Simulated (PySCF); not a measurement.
# How exact exchange moves a shielding

Molecule: methyl propanoate (CCC(=O)OC, C₄H₈O₂).

Molfile (atoms numbered from 1):
```
C4H8O2
     RDKit          3D

 14 13  0  0  0  0  0  0  0  0999 V2000
   -2.2211    0.2139   -0.6739 C   0  0  0  0  0  0  0  0  0  0  0  0
   -1.0873   -0.4993    0.0335 C   0  0  0  0  0  0  0  0  0  0  0  0
    0.2564    0.1295   -0.2244 C   0  0  0  0  0  0  0  0  0  0  0  0
    0.4669    1.0558   -0.9627 O   0  0  0  0  0  0  0  0  0  0  0  0
    1.2204   -0.4821    0.4773 O   0  0  0  0  0  0  0  0  0  0  0  0
    2.5306    0.0238    0.2996 C   0  0  0  0  0  0  0  0  0  0  0  0
   -2.0498    0.2424   -1.7594 H   0  0  0  0  0  0  0  0  0  0  0  0
   -2.3075    1.2559   -0.3335 H   0  0  0  0  0  0  0  0  0  0  0  0
   -3.1792   -0.2916   -0.4866 H   0  0  0  0  0  0  0  0  0  0  0  0
   -1.0134   -1.5557   -0.2768 H   0  0  0  0  0  0  0  0  0  0  0  0
   -1.2334   -0.5347    1.1257 H   0  0  0  0  0  0  0  0  0  0  0  0
    3.1696   -0.5129    1.0107 H   0  0  0  0  0  0  0  0  0  0  0  0
    2.5653    1.1057    0.4943 H   0  0  0  0  0  0  0  0  0  0  0  0
    2.8826   -0.1508   -0.7287 H   0  0  0  0  0  0  0  0  0  0  0  0
  1  2  1  0
  2  3  1  0
  3  4  2  0
  3  5  1  0
  5  6  1  0
  1  7  1  0
  1  8  1  0
  1  9  1  0
  2 10  1  0
  2 11  1  0
  6 12  1  0
  6 13  1  0
  6 14  1  0
M  END
```

GIAO shieldings (ppm, equivalent atoms averaged) in PySCF 2.14.0 with density-fitted response routines on the PBE0-D3(BJ)/def2-SVP geometry, basis pcSseg-1, gas phase, non-relativistic:

```tsv
functional	exact exchange (%)	σ(O5)
BLYP	0	131.0
BP86	0	135.4
PBE	0	134.9
B3LYP	20	144.1
PBE0	25	150.4
BHandHLYP	50	162.3
HF	100	189.5
```

Q: Fit each shielding as a line in the percentage of exact exchange.

A: σ(O5) = 134.1 + 0.56 x (rms 1.6 ppm). The functionals also differ in their semilocal parts, which the line can't hold; Hartree–Fock has no correlation at all.

Q: What does the line predict for mPW1PW91 (25 %), and what does the run give?

A: σ(O5): 148.1 predicted, 149.3 computed ppm.

Run times: 8 timed runs behind this (inputs of 14 atoms) took 5.1 to 19 s of wall time each (median 14 s), on one thread of Arm Neoverse V1 or Arm Neoverse V2 (where recorded). Of these: HF/pcSseg-1 NMR shielding, 5.1 s; PBE0/pcSseg-1 NMR shielding, 9.2 s; B3LYP/pcSseg-1 NMR shielding, 10 s; PBE/pcSseg-1 NMR shielding, 18 s; BP86/pcSseg-1 NMR shielding, 18 s; BHandHLYP/pcSseg-1 NMR shielding, 19 s. The times give a sense of scale, and aren't a controlled comparison. Some hosts were shared with other jobs.
